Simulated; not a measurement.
`C=CCF` + `O=CO` → `C=CCOC=O` + H–F  (substitution at a C–F bond)

Gas-phase electronic energies from the program, PBE0-D4/def2-TZVP geometries. CCSD(T)/CBS is the MP2 limit (def2-TZVPP, def2-QZVPP) plus CCSD(T) − MP2 in def2-TZVPP, frozen cores. This one scheme is used for every species. DFT in def2-TZVPP. HSE06 is defined as in plane-wave codes. One conformer a species, not always the lowest.

```json
{"level": "PBE-D4", "ΔE (kJ/mol)": "-1.2"}
{"level": "r2SCANh-D4", "ΔE (kJ/mol)": "-0.8"}
{"level": "ωB97M-V", "ΔE (kJ/mol)": "-1.0"}
{"level": "HSE06", "ΔE (kJ/mol)": "1.1"}
```

(1) What does CCSD(T)/CBS give? (Estimate.)

Largest T1 diagnostic among the species: 0.016.

Answers

(1) Computed: -12.9 kJ/mol. The listed levels differ from it by 11.7, 12.1, 11.9, 14.0 kJ/mol.

In def2-TZVPP, CCSD(T) changes the Hartree–Fock value by −17.9 kJ/mol (the triples alone add −2.9 kJ/mol) and MP2 changes it by −23.5 kJ/mol. At CCSD(T), def2-SVP lies +12.6 kJ/mol from the extrapolated value and def2-TZVPP +2.8 kJ/mol.

CCSD(T)/CBS has its own doubt, a few kJ/mol and more with outer-core shells, so smaller differences from it don't rank the levels.

Wall times of runs on species here (2 to 12 atoms): PBE-D4/def2-TZVPP single point (4 runs), 0.2 to 2.3 s each; PBE0-D4/def2-TZVP vibrational analysis (4 runs), 1.2 s to 1.8 min each. They ran on 2 to 4 threads of AMD EPYC or AMD EPYC 7R13 (where recorded). Some hosts were shared, and the program was a development build.
